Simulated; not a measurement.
A run for the program: FCI/6-31G on AlCl, a point of a bond scan (R = 3.240 Å).

Input:
```yaml
crystal:
  periodic: [false, false, false]
  atoms:
    - {symbol: Al, position_ang: [-0.00000000, -0.00000000, -1.22410432]}
    - {symbol: Cl, position_ang: [0.00000000, 0.00000000, 2.01617183]}
basis:
  gaussian:
    orbitals: 6-31G
magnetization: {spin_polarized: false}
correlation: {method: fci, electrons: outside_noble_gas}
```

Question: Predict the final total energy.

Answer: -701.4590 hartree.

Question: How many basis functions does it have, and what does it roughly cost on one machine?

Answer: 26 functions; roughly 50 core-seconds.
